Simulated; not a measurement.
in.yaml

```yaml
crystal:
  periodic: [false, false, false]
  atoms:
    - {symbol: B, position_ang: [0.000000, 0.000000, 0.000000]}
    - {symbol: N, position_ang: [0.000000, 0.000000, 1.412300]}
basis:
  gaussian: {orbitals: STO-3G}
total_charge: -1
magnetization: {spin_polarized: false, initial_magnetization: 3}
correlation: {method: fci, electrons: valence}
output: {forces: true}
```

```sh
$ dft run in.yaml --threads 1 --pin off --events-out ev --progress --plain --max-ram 2393MiB
```

The program prints:

```
149 factors; integrals over basis functions are off by at most 3.7e-8 eV
mean field evaluation 1: about -2111.4111 eV, gradient 9.5e0 eV
mean field evaluation 2: about -2111.4570 eV, gradient 9.5e0 eV
mean field evaluation 4: about -2112.3927 eV, gradient 2.5e0 eV
mean field evaluation 8: about -2112.6840 eV, gradient 3.5e-1 eV
mean field evaluation 16: about -2112.6878 eV, gradient 2.9e-6 eV
mean field evaluation 32: about -2112.6878 eV, gradient 2.3e-4 eV
mean field evaluation 64: about -2103.3050 eV, gradient 3.7e1 eV
mean field evaluation 96: about -2112.2836 eV, gradient 5.1e-1 eV
mean field evaluation 128: about -2113.5330 eV, gradient 3.0e0 eV
mean field -2113.55746539 eV, -77.6718042324 hartree, gradient 2.0e-6 eV, S^2 3.750000; 11 other end points of the search recorded, 0 dependent functions left out
mean field evaluation 160: about -2112.2463 eV, gradient 2.7e0 eV
mean field evaluation 192: about -2113.7856 eV, gradient 1.2e-2 eV
determinant -2113.55746539 eV, -77.6718042324 hartree, with singles and doubles -2116.07865210 eV, -77.7644561350 hartree
determinant -2112.68775603 eV, -77.6398430031 hartree, with singles and doubles -2114.65775664 eV, -77.7122391898 hartree
determinant -2112.27111171 eV, -77.6245316064 hartree, with singles and doubles -2113.44215093 eV, -77.6675665042 hartree
2 core orbitals not correlated: weight in the atoms' cores, before any rotation towards them, 1.000 or more for the frozen orbitals, at most 0.000 for the correlated occupied ones
reference -2113.55746539 eV, -77.6718042324 hartree; 6, 3 occupied and 2, 5 virtual orbitals, 149 factors
state -2116.71920887 eV, -77.7879961621 hartree
the calculation of the forces begins
Total energy: -2116.71920887 eV, -77.7879961621 hartree
Atom 0 at     0.000000     0.000000     0.000000 Å, force    -0.000000    -0.000000    -3.096749 eV/Å
Atom 1 at     0.000000     0.000000     1.412300 Å, force     0.000000     0.000000     3.096749 eV/Å
Dipole moment:     0.000000     0.000000     0.089074 e Å
```

Forces (eV/Å):
```
B    0.000  0.000 -3.097
N    0.000  0.000  3.097
```

Ran on 1 thread of AMD EPYC, shared host: 1.7 s wall, 0.16 GiB peak host memory.
